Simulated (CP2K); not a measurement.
# C3H5FS (SMILES CS/C=C\F) at GFN2-xTB

Aim: the energy difference between two shapes of C3H5FS at GFN2-xTB, from 2 runs. 

Program for the calculation: CP2K 2026.2.

3 further runs of the same task are left out: 2 that didn't finish, 1 set aside as unsound or not needed.

## Step 1: The molecule

C3H5FS has 10 atoms, charge 0, and is taken as a singlet. SMILES: `CS/C=C\F`. Geometry: relaxed at GFN2-xTB. This is one conformer, not always the lowest.

Bond lengths: C1–S2 1.822 Å, S2–C3 1.782 Å, C3–C4 1.320 Å, C4–F5 1.335 Å, C1–H6 1.086 Å, C1–H7 1.086 Å, C1–H8 1.085 Å, C3–H9 1.078 Å, C4–H10 1.083 Å. Some angles: C1–S2–C3 98.0°, S2–C3–C4 123.8°, C3–C4–F5 123.4°, S2–C1–H6 109.4°, S2–C1–H7 109.7°, S2–C1–H8 106.3°, S2–C3–H9 116.2°, C4–C3–H9 120.0°, C3–C4–H10 124.6°, F5–C4–H10 111.9°.

## Step 2: Energy and gradient at GFN2-xTB

File molecule.inp:

```
&GLOBAL
   PROJECT_NAME molecule
   RUN_TYPE ENERGY_FORCE
   PRINT_LEVEL MEDIUM
&END GLOBAL

&FORCE_EVAL
   METHOD Quickstep
   &DFT
      CHARGE 0
      MULTIPLICITY 1
      &QS
         METHOD XTB
         EPS_DEFAULT 1.0E-10
         &XTB
            GFN_TYPE TBLITE
            &TBLITE
               METHOD GFN2
            &END TBLITE
            CHECK_ATOMIC_CHARGES F
         &END XTB
      &END QS
      &POISSON
         PERIODIC NONE
         POISSON_SOLVER ANALYTIC
      &END POISSON
      &SCF
         SCF_GUESS ATOMIC
         EPS_SCF 1.0E-07
         MAX_SCF 150
         ADDED_MOS 8
         &DIAGONALIZATION
            ALGORITHM STANDARD
         &END DIAGONALIZATION
         &MIXING
            METHOD DIRECT_P_MIXING
            ALPHA 0.4
         &END MIXING
         &SMEAR ON
            METHOD FERMI_DIRAC
            ELECTRONIC_TEMPERATURE [K] 300
         &END SMEAR
      &END SCF
      # extra output
      &PRINT
         &MOMENTS
            PERIODIC F
            REFERENCE COM
            MAX_MOMENT 1
         &END MOMENTS
         &MO ON
            ENERGIES T
            OCCUPATION_NUMBERS T
            NDIGITS 6
            &EACH
               QS_SCF 0
            &END EACH
            ADD_LAST NUMERIC
         &END MO
         &HIRSHFELD OFF
         &END HIRSHFELD
      &END PRINT
   &END DFT
   # structure
   &SUBSYS
      # box in angstrom
      &CELL
         ABC [angstrom] 11.1 10.2 13
         PERIODIC NONE
      &END CELL
      &COORD
         UNIT bohr
         C     -1.1562667    -0.7758649     2.9138632
         S     -0.2703064     2.2168755     1.4589064
         C      1.5380481     0.9792939    -1.0971183
         C      0.5817900     0.4347315    -3.3352154
         F     -1.8600196     0.7065686    -3.9063096
         H     -2.2784050    -1.8718682     1.5905447
         H      0.5325815    -1.8018539     3.4683844
         H     -2.2728303    -0.3025074     4.5663720
         H      3.5283832     0.7194376    -0.7487851
         H      1.6570441    -0.3047939    -4.9106423
      &END COORD
      &TOPOLOGY
         &CENTER_COORDINATES
         &END CENTER_COORDINATES
      &END TOPOLOGY
   &END SUBSYS
   &PRINT
      &FORCES ON
      &END FORCES
   &END PRINT
&END FORCE_EVAL
```

Run with:

```console
$ OMP_NUM_THREADS=1 cp2k.psmp molecule.inp > molecule.out
```

The log of the run:

```text
CP2K| version string:                                       CP2K version 2026.2
[...]
 GLOBAL| Method name                                                        CP2K
[...]
 GLOBAL| Run type                                                   ENERGY_FORCE
[...]
                             - Atoms:                                         10
[...]
                             - Spherical basis functions:                     30
[...]
 Number of electrons:                                                         30
[...]
  *** SCF run converged in    15 steps ***
[...]
  Fermi energy:                                                -0.28831754118716
[...]
 TB_DIPOLE| Moment [Debye]          1.46051175      -1.54035283       0.40462729
 TB_DIPOLE| Derivative [a.u.]       0.00000000       0.00000000       0.00000000
[...]
 ENERGY| Total FORCE_EVAL ( QS ) energy [hartree]            -16.898875467791985
 FORCES| Atomic forces [hartree/bohr]
 FORCES|   Atom     x               y               z               |f|
 FORCES|      1 -4.41626931E-05 -3.00745805E-05 -8.08325241E-05   9.68954117E-05
 FORCES|      2  5.61484259E-07 -1.02138382E-04 -3.79852700E-05   1.08974516E-04
 FORCES|      3 -5.78389617E-05  5.55946115E-05 -9.25948762E-05   1.22514968E-04
 FORCES|      4 -2.73761211E-04  5.20963299E-05  9.38681015E-05   2.94058581E-04
 FORCES|      5  2.75093571E-04 -2.71028488E-05  1.64346670E-05   2.76913588E-04
 FORCES|      6 -4.60734495E-06  1.13177935E-04  9.16711270E-05   1.45719142E-04
 FORCES|      7  6.79447904E-05 -3.03975784E-06 -2.85872133E-05   7.37764422E-05
 FORCES|      8  2.37330499E-05 -1.36632027E-05  1.81442903E-05   3.28505105E-05
 FORCES|      9 -2.83513555E-05 -1.36946557E-05  9.39203960E-05   9.90574769E-05
 FORCES|     10  4.13886715E-05 -3.11554491E-05 -7.40386983E-05   9.03626747E-05
 FORCES| Sum     5.37560990E-17 -1.02348685E-16  2.48119667E-16
 FORCES| Total atomic force                                       2.73730416E-16
[...]
```

Run time: 0.28 s. Hardware: 1 thread of Arm Neoverse V1, shared host.

## Step 3: The distorted shape, same level

File calc.inp:

```
&GLOBAL
 PROJECT_NAME calc
 RUN_TYPE ENERGY_FORCE
 PRINT_LEVEL MEDIUM
&END GLOBAL

&FORCE_EVAL
 METHOD QS
 &DFT
  &QS
   METHOD XTB
   EPS_DEFAULT 1.0E-10
   &XTB
    GFN_TYPE TBLITE
    &TBLITE
     METHOD GFN2
    &END TBLITE
    CHECK_ATOMIC_CHARGES F
   &END XTB
  &END QS
  &POISSON
   PERIODIC NONE
   POISSON_SOLVER ANALYTIC
  &END POISSON
  &SCF
   SCF_GUESS ATOMIC
   EPS_SCF 1.0E-07
   MAX_SCF 150
   ADDED_MOS 8
   &DIAGONALIZATION
    ALGORITHM STANDARD
   &END DIAGONALIZATION
   &MIXING
    METHOD DIRECT_P_MIXING
    ALPHA 0.4
   &END MIXING
   &SMEAR ON
    METHOD FERMI_DIRAC
    ELECTRONIC_TEMPERATURE [K] 300
   &END SMEAR
  &END SCF
  &PRINT
   &MOMENTS
    PERIODIC F
    REFERENCE COM
    MAX_MOMENT 1
   &END MOMENTS
   &MO ON
    ENERGIES T
    OCCUPATION_NUMBERS T
    NDIGITS 6
    &EACH
     QS_SCF 0
    &END EACH
    ADD_LAST NUMERIC
   &END MO
   &HIRSHFELD OFF
   &END HIRSHFELD
  &END PRINT
 &END DFT
 &SUBSYS
  &CELL
   ABC 11.1 10.3 13
   PERIODIC NONE
  &END CELL
  &COORD
   UNIT bohr
   C     -1.0544199    -0.6236682     2.9950515
   S     -0.2716840     2.4097088     1.4151913
   C      1.5807068     1.2375287    -1.0692732
   C      0.7202653     0.5016032    -3.4230688
   F     -1.8251296     0.6992686    -3.8700287
   H     -2.2595909    -1.7501566     1.6718048
   H      0.4440176    -1.8769780     3.4481549
   H     -2.4016435    -0.2432304     4.4552504
   H      3.4072045     0.6757207    -0.6531555
   H      1.7484124    -0.4408939    -4.9069668
  &END COORD
  &TOPOLOGY
   &CENTER_COORDINATES
   &END CENTER_COORDINATES
  &END TOPOLOGY
 &END SUBSYS
 &PRINT
  &FORCES ON
  &END FORCES
 &END PRINT
&END FORCE_EVAL
```

Run with:

```console
$ OMP_NUM_THREADS=1 cp2k.psmp calc.inp > calc.out
```

The log of the run:

```text
CP2K| version string:                                       CP2K version 2026.2
[...]
 GLOBAL| Method name                                                        CP2K
[...]
 GLOBAL| Run type                                                   ENERGY_FORCE
[...]
                             - Atoms:                                         10
[...]
                             - Spherical basis functions:                     30
[...]
 Number of electrons:                                                         30
[...]
  *** SCF run converged in    15 steps ***
[...]
  Fermi energy:                                                -0.30639099185126
[...]
 TB_DIPOLE| Moment [Debye]          1.60164660      -1.49556163       0.56060896
 TB_DIPOLE| Derivative [a.u.]       0.00000000       0.00000000       0.00000000
[...]
 ENERGY| Total FORCE_EVAL ( QS ) energy [hartree]            -16.882014395165147
 FORCES| Atomic forces [hartree/bohr]
 FORCES|   Atom     x               y               z               |f|
 FORCES|      1 -3.22118771E-02 -7.29178460E-03 -3.51365725E-02   4.82219232E-02
 FORCES|      2 -4.66629190E-03 -8.19954963E-03  1.12098823E-02   1.46515650E-02
 FORCES|      3 -3.52608086E-02 -2.65838752E-02 -6.37902990E-02   7.75836922E-02
 FORCES|      4 -1.75344385E-02  1.67608980E-02  5.92722935E-02   6.40436493E-02
 FORCES|      5  2.30905494E-02  3.00816240E-04 -5.87453210E-03   2.38280106E-02
 FORCES|      6  9.30745571E-03  9.71754133E-03 -1.40653001E-03   1.35291414E-02
 FORCES|      7  1.76524638E-02  3.46857091E-03  1.04928127E-02   2.08264155E-02
 FORCES|      8  6.03836919E-03  8.15222743E-03  1.56413134E-02   1.86432669E-02
 FORCES|      9  3.39280262E-02 -6.64224804E-04  8.75019297E-03   3.50445150E-02
 FORCES|     10 -3.43448218E-04  4.33938033E-03  8.41438661E-04   4.43353103E-03
 FORCES| Sum     2.43457598E-16 -1.25767452E-16  2.38524478E-17
 FORCES| Total atomic force                                       2.75059981E-16
[...]
```

It took 0.26 s on 1 thread of Arm Neoverse V1, shared host.

## Step 4: Results

At GFN2-xTB:

```
                                                  quantity         value
                                 first shape: total energy  -16.89888 Eh
    first shape: dipole moment (from atomic charges alone)        2.16 D
                                  first shape: HOMO energy      -9.88 eV
                                  first shape: LUMO energy      -6.95 eV
                                first shape: HOMO–LUMO gap       2.93 eV
                     first shape: largest force on an atom    0.015 eV/Å
                             distorted shape: total energy  -16.88201 Eh
distorted shape: dipole moment (from atomic charges alone)        2.26 D
                              distorted shape: HOMO energy      -9.88 eV
                              distorted shape: LUMO energy      -7.44 eV
                            distorted shape: HOMO–LUMO gap       2.44 eV
                 distorted shape: largest force on an atom    3.990 eV/Å
                    energy change with the atoms displaced      0.459 eV
```

**Reading.** With the atoms displaced the energy rises by 0.46 eV (10.6 kcal/mol). The dipole (first shape) comes from point charges on the atoms alone, without atomic dipoles, so it is partial. The dipole (distorted shape) comes from point charges on the atoms alone, without atomic dipoles, so it is partial.
